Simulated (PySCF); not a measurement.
Ligand series Pt(CO)3L. Isolated molecules, 0 K electronic values unless said otherwise. One relaxed conformer stands for each flexible species; it need not be the lowest. Multiplicities are imposed; where one is given, others were not computed. Strings in code marks are SMILES.

All values below come from PBE-D3(BJ)/def2-TZVP // TPSS-D3(BJ)/def2-SVP (PySCF). All candidates: neutral, multiplicity 1. 

The HOMO comes out as -7.60 eV. The HOMO–LUMO gap is 6.71 eV and the LUMO comes out as -0.88 eV.

### Question
Which member has these values?
(A) `C#N`
(B) [Pt(CO)3(CNH)]
(C) [Pt(CO)3(S(CH3)2)]
(D) `[C-]#[NH+]`

### Answer
D, `[C-]#[NH+]`. The others give [Pt(CO)3(CNH)]: -6.04 eV, 4.24 eV, -1.80 eV; [Pt(CO)3(S(CH3)2)]: -5.46 eV, 2.85 eV, -2.61 eV; `C#N`: -8.94 eV, 7.93 eV, -1.01 eV
